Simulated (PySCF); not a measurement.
# One shape, several levels: doublet CH3NS+

Aim: a comparison of 6 runs (U-wB97M-V/aug-cc-pVDZ, UB2PLYP/aug-cc-pVDZ, UBLYP/aug-cc-pVDZ, UCAM-B3LYP/aug-cc-pVDZ, UM06-2X/aug-cc-pVDZ, UTPSS/aug-cc-pVDZ) of doublet CH3NS+. Input form: a Python script.

Program for the calculation: PySCF 2.14.0.

1 further run of the same task is left out (set aside as unsound or not needed).

**1. The system as given**

CH3NS+ has 6 atoms, charge +1, and is taken as a doublet. SMILES of the parent species: `NC=S`. Geometry: relaxed at PBE0-D4/def2-TZVP. That shape belongs to the parent species and isn't relaxed for this state.

Bond lengths: N1–C2 1.334 Å, C2–S3 1.630 Å, N1–H4 1.007 Å, N1–H5 1.005 Å, C2–H6 1.092 Å. Angles: N1–C2–S3 126.0°, N1–C2–H6 112.7°, S3–C2–H6 121.3°, C2–N1–H4 119.2°, C2–N1–H5 121.6°, H4–N1–H5 119.2°.

**2. The energy at U-wB97M-V/aug-cc-pVDZ (run 1)**

input.py

```python
from pyscf import gto, dft

mol = gto.Mole()
mol.atom = '''
N       -0.636300      -0.048520      -0.353380
C        0.513110       0.141070       0.297200
S        1.569440      -1.020450       0.735440
H       -0.905950      -0.983900      -0.612500
H       -1.239950       0.718840      -0.591650
H        0.699650       1.192950       0.524900
'''
mol.charge = 1
mol.max_memory = 1860
mol.basis = 'aug-cc-pvdz'
mol.spin = 1
mol.verbose = 3
mol.build()

ks = dft.UKS(mol, xc='wb97m-v')
ks.nlcgrids.level = 1
ks.conv_tol = 1e-10
ks.grids.level = 5
ks.kernel()
if not ks.converged:
    ks = ks.newton().run(ks.mo_coeff, ks.mo_occ)

energy = ks.e_tot
print('E(%s) = %.9f' % ('WB97M-V', energy))
```

Launch:

```sh
OMP_NUM_THREADS=1 python input.py
```

Standard output:

```text
WARN: HOMO -0.290112907559967 >= LUMO -0.290112907559968

converged SCF energy = -492.487427503961  <S^2> = 0.75397009  2S+1 = 2.0039662
E(WB97M-V) = -492.487427504
```

Wall time 3.4 min (1 thread of Arm Neoverse N1, shared host); peak memory 0.57 GiB.

**3. A single-point energy at UB2PLYP/aug-cc-pVDZ (run 2)**

input.py

```python
from pyscf import gto, dft, mp

system = gto.Mole()
system.atom = '''
N   -0.636300  -0.048520  -0.353380
C    0.513110   0.141070   0.297200
S    1.569440  -1.020450   0.735440
H   -0.905950  -0.983900  -0.612500
H   -1.239950   0.718840  -0.591650
H    0.699650   1.192950   0.524900
'''
system.verbose = 4
system.charge = 1
system.basis = 'aug-cc-pvdz'
system.spin = 1
system.max_memory = 1860
system.build()

myscf = dft.UKS(system)
myscf.xc = '0.53*HF + 0.47*B88, 0.73*LYP'
myscf.conv_tol = 1e-10
myscf.grids.level = 5
myscf.kernel()
if not myscf.converged:
    myscf = myscf.newton().run(myscf.mo_coeff, myscf.mo_occ)

pt = mp.MP2(myscf, frozen=7).run()
energy = myscf.e_tot + 0.27 * pt.e_corr
print('PT2 part  %.8f' % (0.27 * pt.e_corr))
print('E = %.10f Eh' % energy)
```

Launch:

```sh
OMP_NUM_THREADS=1 python input.py
```

Standard output:

```text
PySCF version 2.14.0

[... 57 lines left out ...]
WARN: HOMO -0.278611430211428 >= LUMO -0.278611430211429
[... 62 lines left out ...]
converged SCF energy = -492.182546738367  <S^2> = 0.75868127  2S+1 = 2.0086625
[... 1 line left out ...]
******** <class 'pyscf.mp.ump2.UMP2'> ********
nocc = (np.int64(9), np.int64(8)), nmo = (93, 93)
frozen orbitals 7
E(UMP2) = -492.698911073628  E_corr = -0.516364335261897
E(SCS-UMP2) = -492.688711730962  E_corr = -0.506164992594894
E_corr(same-spin) = -0.130929472753133
E_corr(oppo-spin) = -0.385434862508763
PT2 part  -0.13941837
E = -492.3219651089 Eh
```

It took 56 s on 1 thread of Arm Neoverse N1, shared host; peak memory 0.52 GiB.

Run 3 isn't shown in full; the table further down has it.

**4. The energy at UCAM-B3LYP/aug-cc-pVDZ (run 4)**

input.py

```python
from pyscf import gto, dft

mol = gto.Mole()
mol.atom = [
    ('N', (-0.636300, -0.048520, -0.353380)),
    ('C', (0.513110, 0.141070, 0.297200)),
    ('S', (1.569440, -1.020450, 0.735440)),
    ('H', (-0.905950, -0.983900, -0.612500)),
    ('H', (-1.239950, 0.718840, -0.591650)),
    ('H', (0.699650, 1.192950, 0.524900)),
]
mol.max_memory = 1860
mol.basis = 'aug-cc-pvdz'
mol.spin = 1
mol.verbose = 4
mol.charge = 1
mol.build()

mf = dft.UKS(mol, xc='cam-b3lyp')
mf.grids.level = 5
mf.conv_tol = 1e-10
mf.kernel()
if not mf.converged:
    mf = mf.newton().run(mf.mo_coeff, mf.mo_occ)

e_final = mf.e_tot
print(f'total energy: {e_final:.8f} hartree')
```

Launch:

```sh
OMP_NUM_THREADS=1 python input.py
```

Standard output:

```text
PySCF version 2.14.0

[... 55 lines left out ...]
WARN: HOMO -0.289924854589981 >= LUMO -0.289924854589982
[... 62 lines left out ...]
converged SCF energy = -492.510725551448  <S^2> = 0.75555275  2S+1 = 2.0055451
total energy: -492.51072555 hartree
```

It took 74 s on 1 thread of Arm Neoverse N1, shared host; peak memory 0.52 GiB.

Run 5 isn't shown in full; the table further down has it.

**5. The energy at UTPSS/aug-cc-pVDZ (run 6)**

calc.py

```python
from pyscf import gto, dft

mol = gto.M(
    atom='''
N     -0.636300    -0.048520    -0.353380
C      0.513110     0.141070     0.297200
S      1.569440    -1.020450     0.735440
H     -0.905950    -0.983900    -0.612500
H     -1.239950     0.718840    -0.591650
H      0.699650     1.192950     0.524900
''',
    verbose=3,
    max_memory=1860,
    charge=1,
    spin=1,
    basis='aug-cc-pvdz',
)

myscf = dft.UKS(mol)
myscf.xc = 'tpss'
myscf.grids.level = 5
myscf.conv_tol = 1e-10
myscf.kernel()
if not myscf.converged:
    myscf = myscf.newton().run(myscf.mo_coeff, myscf.mo_occ)

e_tot = myscf.e_tot
print('E = %.10f Eh' % e_tot)
```

Launch:

```sh
OMP_NUM_THREADS=1 python calc.py
```

Standard output:

```text
converged SCF energy = -492.591864197936  <S^2> = 0.75534998  2S+1 = 2.0053428
E = -492.5918641979 Eh
```

It took 1.7 min on 1 thread of Arm Neoverse N1, shared host; peak memory 0.57 GiB.

**6. All runs side by side**

```
run                   level  nlc grid  frozen core orbitals  energy (Eh)  HOMO energy (eV)  LUMO energy (eV)   ⟨S²⟩  wall time
  1   U-wB97M-V/aug-cc-pVDZ         1                     –  -492.487428            -16.20             -8.86  0.754    3.4 min
  2     UB2PLYP/aug-cc-pVDZ         –                     7  -492.321965            -15.02             -9.25  0.759       56 s
  3       UBLYP/aug-cc-pVDZ         –                     –  -492.520609            -12.80            -12.11  0.754       43 s
  4  UCAM-B3LYP/aug-cc-pVDZ         –                     –  -492.510726            -15.38             -9.76  0.756       74 s
  5     UM06-2X/aug-cc-pVDZ         –                     –  -492.484593            -15.14             -9.93  0.755      2 min
  6       UTPSS/aug-cc-pVDZ         –                     –  -492.591864            -12.99            -11.97  0.755    1.7 min
```

**7. Outcome**

| quantity | value |
| --- | --- |
| run 6: total energy | -492.59186 Eh |
| run 6: HOMO energy (highest over α and β) | -12.99 eV |
| run 6: LUMO energy (lowest over α and β) | -11.97 eV |
| run 6: ⟨S²⟩ | 0.755 |

What this shows: Totals of different functionals can't be ranked against each other. All runs together took 10 min, the longest 3.4 min.
